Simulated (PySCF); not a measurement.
2-methylfuran, C5H6O, SMILES Cc1ccco1, point group Cs.

Force field and properties: B3LYP/pcSseg-1 (PySCF, grid level 2). Vibrational terms come from second-order perturbation theory with semi-diagonal cubic constants, by steps of ±0.6 along the normal coordinates of each isotopologue. The parent has the commonest isotopes.

Equilibrium geometry (Å):

```
atom        x        y        z
  C1  -2.3683  -2.3673  -1.7259
  C2  -1.5271  -1.8429  -0.6189
  C3  -1.3838  -0.6176  -0.0428
  C4  -0.4009  -0.7596   0.9924
  C5  -0.0175  -2.0605   0.9713
  O6  -0.6928  -2.7366  -0.0039
  H7  -1.7521  -2.7763  -2.5361
  H8  -3.0315  -3.1691  -1.3785
  H9  -2.9862  -1.5642  -2.1361
 H10  -1.9152   0.2828  -0.3214
 H11  -0.0335   0.0086   1.6597
 H12   0.6853  -2.6445   1.5467
```

(1) Give the equilibrium and ground-state rotational constants (MHz) of parent; ¹³C at 5.

(2) How is the parent's vibrational correction B0 − Be made up?

(3) And its quartic centrifugal distortion constants from the harmonic force field?

A mode lies under 250 cm⁻¹, where this perturbation treatment is rough. Internal rotors are held in one well.

Results:

(1) 
| species | Ae | Be | Ce | A0 | B0 | C0 | Δ0 (u Å²) | harmonic ZPE (cm⁻¹) |
| --- | --- | --- | --- | --- | --- | --- | --- | --- |
| parent | 8828.3 | 3538.8 | 2566.7 | 8758.9 | 3515.3 | 2548.4 | -3.153 | 21333 |
| ¹³C at 5 | 8752 | 3493.7 | 2536.5 | 8683.5 | 3470.6 | 2518.5 | -3.152 | 21286 |

Δ0 = Ic − Ia − Ib from the ground-state constants.

(2) 
```csv
axis,harmonic,Coriolis,cubic,total (MHz)
a,10.2,-24.7,-54.8,-69.4
b,3.04,-2.78,-23.7,-23.5
c,0.838,-1.08,-18,-18.3
```

(3) Asymmetric top, A reduction, Ir representation: ΔJ = 0.258 kHz, ΔJK = 1.38 kHz, ΔK = 0.959 kHz, δJ = 0.0707 kHz, δK = 0.663 kHz.

The PySCF run behind this (12 atoms in its input) took 47 min of wall time on one thread of Arm Neoverse V1, with a peak memory of 0.59 GiB. The host was shared with other jobs.
